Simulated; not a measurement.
The input, for the program:

```yaml
crystal:
  periodic: [false, false, false]
  atoms:
    - {symbol: Ta, position_ang: [0.000000, 0.000000, 1.519200]}
    - {symbol: O, position_ang: [0.000000, 0.000000, -0.282800]}
    - {symbol: H, position_ang: [0.000000, 0.000000, -1.236400]}
basis:
  gaussian: {orbitals: def2-SVP}
total_charge: 1
magnetization: {spin_polarized: false, initial_magnetization: 2}
correlation: {method: ccsd_t, electrons: outside_noble_gas}
scf: {lower_state_search: light}
```

```sh
$ dft run in.yaml --threads 1 --pin off --events-out ev --progress --plain --max-ram 2393MiB
```

Question: What does the program do with this input?

Answer: Refused. The input was made wrong on purpose (multiplicity of wrong parity), so the run isn't a sound calculation of what was asked.
```
Error: a molecule whose nuclei and cores have a total charge of 22 cannot have a net charge of 1 together with 2 unpaired electrons
```

The CCSD(T)/def2-SVP run behind this (3 atoms in its input) lasted 0.03 s of wall time on one thread of Arm Neoverse V1. The host was shared, and the program was a development build.
